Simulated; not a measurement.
Input for the program: R-CCSD(T)/aug-cc-pV(D+d)Z on NH3 (SMILES N) with ghost functions. Files ending in .json are basis or fitting sets from the Basis Set Exchange.

Input:
```yaml
crystal:
  periodic: [false, false, false]
  atoms:
    - {symbol: N, position_ang: [0.41452016, -0.62546238, -0.36335327]}
    - {symbol: H, position_ang: [1.29003088, -0.52808686, 0.13769779]}
    - {symbol: H, position_ang: [-0.09299095, 0.24524254, -0.25634220]}
    - {symbol: H, position_ang: [-0.12212494, -1.34702964, 0.10398364]}
basis:
  gaussian:
    orbitals: aug-cc-pV_D+d_Z.json
    ghost_atoms:
      - {symbol: C, position_ang: [-0.41786283, 0.59160970, 4.97034588]}
      - {symbol: Si, position_ang: [-0.13626421, 0.17986968, 3.16249084]}
      - {symbol: H, position_ang: [-0.98999121, -0.19570287, 5.46464779]}
      - {symbol: H, position_ang: [-0.97091293, 1.52691457, 5.07498258]}
      - {symbol: H, position_ang: [0.53171743, 0.70039981, 5.49759175]}
      - {symbol: H, position_ang: [0.61538381, -1.09159312, 3.02769618]}
      - {symbol: H, position_ang: [0.64094831, 1.25420605, 2.49807074]}
      - {symbol: H, position_ang: [-1.43066567, 0.03427710, 2.45323637]}
magnetization: {spin_polarized: false}
correlation: {method: ccsd_t, electrons: outside_noble_gas}
scf: {lower_state_search: off}
```

Output:

```
WARN dft: RAYON_NUM_THREADS=2 ignored (pool sized by the plan → 2); use --threads N
Functional definition: HF
these checks for a lower state are left out or cut short: stability, starts, cluster_reference, orbital_swaps, neighbouring_geometries, increment
integrals: 0.42 GiB planned
1279 factors; integrals over basis functions are off by at most 1.3e-3 eV
mean field: 0.30 GiB planned
mean field evaluation 1: about -1527.4420 eV, gradient 3.1e1 eV
mean field evaluation 2: about -1527.4418 eV, gradient 3.1e1 eV
mean field evaluation 4: about -1529.4186 eV, gradient 1.6e0 eV
mean field evaluation 8: about -1529.4303 eV, gradient 6.5e-4 eV
mean field -1529.43026081 eV, -56.2055253996 hartree, gradient 2.6e-6 eV, S^2 0.000000; 0 other end points of the search recorded, 0 dependent functions left out
1 core orbitals not correlated
reference -1529.43026081 eV, -56.2055253996 hartree; 4, 4 occupied and 154, 154 virtual orbitals, 1279 factors
second order -5.43372541 eV of doubles, -0.00000000 eV of singles
coupled cluster: 1.25 GiB planned
cycle   1  -5.69132837 eV  change   -2.6e-1 eV  update   4.4e-2
cycle   2  -5.81660804 eV  change   -1.3e-1 eV  update   1.3e-2
cycle   3  -5.84232740 eV  change   -2.6e-2 eV  update   5.6e-3
cycle   4  -5.84187232 eV  change    4.6e-4 eV  update   1.4e-3
cycle   5  -5.84167073 eV  change    2.0e-4 eV  update   5.8e-4
cycle   6  -5.84171467 eV  change   -4.4e-5 eV  update   1.9e-4
cycle   7  -5.84167501 eV  change    4.0e-5 eV  update   7.6e-5
cycle   8  -5.84165559 eV  change    1.9e-5 eV  update   3.2e-5
cycle   9  -5.84165289 eV  change    2.7e-6 eV  update   1.4e-5
cycle  10  -5.84165315 eV  change   -2.6e-7 eV  update   4.7e-6
perturbative correction -0.14970728 eV, -0.0055016411 hartree
Total energy: -1535.42162124 eV, -56.4257038345 hartree
Checks for a lower state left out: stability, starts, cluster_reference, orbital_swaps, neighbouring_geometries, increment
```

The calculation finished and met its thresholds.

Cost: roughly 19 core-seconds.
